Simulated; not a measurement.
in.yaml

```yaml
crystal:
  periodic: [false, false, false]
  atoms:
    - {symbol: C, position_ang: [0.000000, 0.000000, 0.000000]}
    - {symbol: P, position_ang: [0.000000, 0.000000, 1.739000]}
basis:
  gaussian: {orbitals: def2-SVPD}
magnetization: {spin_polarized: true, initial_magnetization: 1}
hamiltonian: {xc: {name: PBE}}
correlation: {method: bccd, electrons: outside_noble_gas}
scf: {lower_state_search: full}
```

```sh
$ dft run in.yaml --threads 1 --pin off --events-out ev --progress --plain --max-ram 2393MiB
```

Q: Roughly how long does this take on 1 thread of AMD EPYC 9B14, shared host, and how much host memory?

A: 3.9 s wall and 0.16 GiB.

```
417 factors; integrals over basis functions are off by at most 9.5e-4 eV
mean field evaluation 1: about -10303.9146 eV, gradient 3.4e1 eV
mean field evaluation 2: about -10303.9105 eV, gradient 3.4e1 eV
mean field evaluation 4: about -10310.8026 eV, gradient 9.3e0 eV
mean field evaluation 8: about -10311.4229 eV, gradient 2.2e-1 eV
mean field evaluation 16: about -10311.4215 eV, gradient 2.5e-3 eV
mean field evaluation 32: about -10310.2500 eV, gradient 1.0e1 eV
mean field evaluation 64: about -10311.4072 eV, gradient 5.8e-1 eV
mean field evaluation 96: about -10307.7961 eV, gradient 2.5e0 eV
mean field evaluation 128: about -10271.0184 eV, gradient 9.4e1 eV
mean field evaluation 160: about -10309.9162 eV, gradient 1.6e1 eV
mean field evaluation 192: about -10311.4181 eV, gradient 3.7e-1 eV
mean field evaluation 224: about -10311.4215 eV, gradient 9.4e-5 eV
mean field -10311.42152512 eV, -378.9377517156 hartree, gradient 9.0e-6 eV, S^2 0.802248; 14 other end points of the search recorded, 0 dependent functions left out
6 core orbitals not correlated: weight in the atoms' cores, before any rotation towards them, 1.000 or more for the frozen orbitals, at most 0.000 for the correlated occupied ones
reference -10293.08887157 eV, -378.2640391240 hartree; 5, 4 occupied and 33, 34 virtual orbitals, 417 factors
second order -7.66511718 eV of doubles, -0.41198381 eV of singles
cycle   1  -6.78067912 eV  change     1.3e0 eV  update   1.8e-1
cycle   2  -7.37451925 eV  change   -5.9e-1 eV  update   9.7e-2
cycle   3  -7.47763375 eV  change   -1.0e-1 eV  update   3.9e-2
cycle   4  -7.54191889 eV  change   -6.4e-2 eV  update   1.8e-2
cycle   5  -7.56722629 eV  change   -2.5e-2 eV  update   9.0e-3
cycle   6  -7.56783735 eV  change   -6.1e-4 eV  update   4.6e-3
cycle   7  -7.56552507 eV  change    2.3e-3 eV  update   2.9e-3
cycle   8  -7.57019856 eV  change   -4.7e-3 eV  update   1.5e-3
cycle   9  -7.56956243 eV  change    6.4e-4 eV  update   4.3e-4
cycle  10  -7.56946995 eV  change    9.2e-5 eV  update   1.9e-4
cycle  11  -7.56951640 eV  change   -4.6e-5 eV  update   1.4e-4
cycle  12  -7.56951811 eV  change   -1.7e-6 eV  update   1.0e-4
cycle  13  -7.56956081 eV  change   -4.3e-5 eV  update   7.0e-5
cycle  14  -7.56957925 eV  change   -1.8e-5 eV  update   3.9e-5
cycle  15  -7.56954411 eV  change    3.5e-5 eV  update   2.1e-5
cycle  16  -7.56955269 eV  change   -8.6e-6 eV  update   1.0e-5
WARN: the results are in doubt because among natural orbitals full CI differs from the method by -0.187 eV
Total energy: -10300.65842426 eV, -378.5422150545 hartree
In doubt: among natural orbitals full CI differs from the method by -0.187 eV
```
